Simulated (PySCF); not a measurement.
Bonds broken one at a time in the series B Cl-CH3. Gas-phase values, no solvent. Strings in code marks are SMILES.

The dipole moment from two functionals at the same geometries (ωB97X-D3(BJ)/def2-TZVP), both in PySCF: PBE-D3(BJ)/def2-TZVP and ωB97X-D3(BJ)/def2-TZVP. 

```csv
species,PBE-D3(BJ)/def2-TZVP (D),ωB97X-D3(BJ)/def2-TZVP (D)
whole molecule (`ClB(Cl)Cl`),0.00,0.00
radical fragment (`Cl[B]Cl`),0.43,0.28
radical fragment (`[Cl]`),0.00,0.00
whole molecule (`CB(Cl)Cl`),1.34,1.45
radical fragment (`[CH3]`),0.00,0.00
radical fragment (`C[B]Cl`),1.36,1.40
whole molecule (`CB(C)Cl`),1.49,1.61
```

Over these rows, drawn at random from the members with no instability flagged (it was tested for open shells, ions and some series alone), PBE minus ωB97X-D3(BJ): mean -0.02 D, from -0.12 D to +0.14 D.
